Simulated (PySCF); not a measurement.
1-fluoropropane, C₃H₇F.
Z-matrix (Å and degrees, GFN2-xTB geometry), rows numbered from 1:
```
C 
C   1  1.5228
C   2  1.5216  1  110.94
F   3  1.3751  2  110.44  1  -179.91
H   1  1.0876  2  110.64  3   -60.21
H   1  1.0865  2  110.29  3   179.85
H   1  1.0875  2  110.62  3    59.85
H   2  1.0918  1  110.17  3   120.59
H   2  1.0917  1  110.17  3  -120.57
H   3  1.0953  2  111.54  1    61.69
H   3  1.0953  2  111.53  1   -61.49
```

The closed-shell ground state was solved at several levels (PySCF, density fitting, gas phase, non-relativistic).

| level | basis functions | HOMO (eV) | LUMO (eV) | gap (eV) | dipole (D) |
| --- | --- | --- | --- | --- | --- |
| B3LYP/pcJ-1 | 178 | -8.92 | 1.16 | 10.08 | 1.90 |
| PBE0/pcSseg-1 | 103 | -9.18 | 1.45 | 10.63 | 1.93 |

(1) Estimate the row for CAM-B3LYP/def2-SVPD, a basis of 139 functions; the other rows only guide the guess.

(2) Over all these levels, which gives the widest orbital gap and which the narrowest?

(3) How far do the dipole and the HOMO energy spread over the levels?

Results:

(1) HOMO -10.80 eV, LUMO 1.36 eV, gap 12.16 eV, dipole 2.03 D.

(2) CAM-B3LYP/def2-SVPD (range-separated hybrid) has the widest, 12.16 eV, and B3LYP/pcJ-1 (global hybrid, 20 % exact exchange) the narrowest, 10.08 eV. Functional and basis both differ between the two, so the spread mixes both effects.

(3) The dipole runs from 1.90 to 2.03 D (mean 1.95 D) and the HOMO from -10.80 to -8.92 eV.

One conformer stands for the species.

Wall-clock times with 11 atoms in the input: PBE0/pcSseg-1 NMR shielding, 5.2 s; B3LYP/pcJ-1 indirect spin-spin coupling, 12 s; TDDFT CAM-B3LYP/def2-SVPD, 12 s. They ran on one thread (processor not recorded). The times give a sense of scale, and aren't a controlled comparison.
